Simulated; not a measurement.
**Lattice constants (Å)**

A. BAs (zinc blende, F-43m)
B. GaN (wurtzite, P6₃mc)

Plane-wave PAW calculations with the program, its PAW set soft_1. Each column's cells are at rest at that level. Cells are local rest points, mostly with their start's symmetry. Distinct lengths of the conventional cell; for sheets those of the run's cell.

```json
[
 {"system": "A", "PBE": "4.809", "r2SCAN (own geometry)": "(withheld)"},
 {"system": "B", "PBE": "3.219, 5.243", "r2SCAN (own geometry)": "3.183, 5.184"}
]
```

Question: What belongs in the gaps?

Answer: 
- A, r2SCAN (own geometry): 4.782
